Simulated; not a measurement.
Job for the program: R-PBE/def2-TZVPPD on CH4S (SMILES CS) with ghost functions, monomers drawn apart or pushed together. Files ending in .json are basis or fitting sets from the Basis Set Exchange.

Input:
```yaml
crystal:
  periodic: [false, false, false]
  atoms:
    - {symbol: C, position_ang: [-0.49467933, -1.32344971, 4.69994630]}
    - {symbol: S, position_ang: [-0.54452315, 0.46906449, 5.03116100]}
    - {symbol: H, position_ang: [-0.08661337, -1.86551814, 5.54981002]}
    - {symbol: H, position_ang: [-1.52825467, -1.63054637, 4.54955473]}
    - {symbol: H, position_ang: [0.07251245, -1.53632273, 3.79629692]}
    - {symbol: H, position_ang: [0.77502998, 0.64271192, 5.21187729]}
basis:
  gaussian:
    orbitals: def2-TZVPPD.json
    ghost_atoms:
      - {symbol: S, position_ang: [0.59624197, 0.39125548, 0.22883725]}
      - {symbol: H, position_ang: [0.16097036, 0.80605790, 1.43809472]}
      - {symbol: H, position_ang: [-0.63877004, 0.04382232, -0.16652665]}
hamiltonian:
  xc: {name: PBE}
scf: {lower_state_search: off}
```

Output:

```
WARN dft: RAYON_NUM_THREADS=1 ignored (pool sized by the plan → 1); use --threads N
Functional definition: PBE
these checks for a lower state are left out or cut short: stability, starts, cluster_reference, orbital_swaps, neighbouring_geometries, increment
integrals: 0.16 GiB planned
1147 factors; their error is unknown
mean field: 1.03 GiB planned
mean field evaluation 1: about -11925.4171 eV, gradient 5.4e1 eV
mean field evaluation 2: about -11914.1437 eV, gradient 7.8e1 eV
mean field evaluation 4: about -11932.0894 eV, gradient 4.2e0 eV
mean field evaluation 8: about -11932.1288 eV, gradient 3.2e-2 eV
mean field evaluation 16: about -11932.1044 eV, gradient 4.0e-5 eV
mean field -11932.10435953 eV, -438.4967473419 hartree, gradient 2.4e-6 eV, S^2 0.000000; 0 other end points of the search recorded, 0 dependent functions left out
reference -11932.10441574 eV, -438.4967494075 hartree; 13, 13 occupied and 228, 228 virtual orbitals, 1147 factors
Total energy: -11932.10441574 eV, -438.4967494075 hartree
Checks for a lower state left out: stability, starts, cluster_reference, orbital_swaps, neighbouring_geometries, increment
```

The calculation finished and met its thresholds.

Cost: very roughly 1.5 core-seconds.
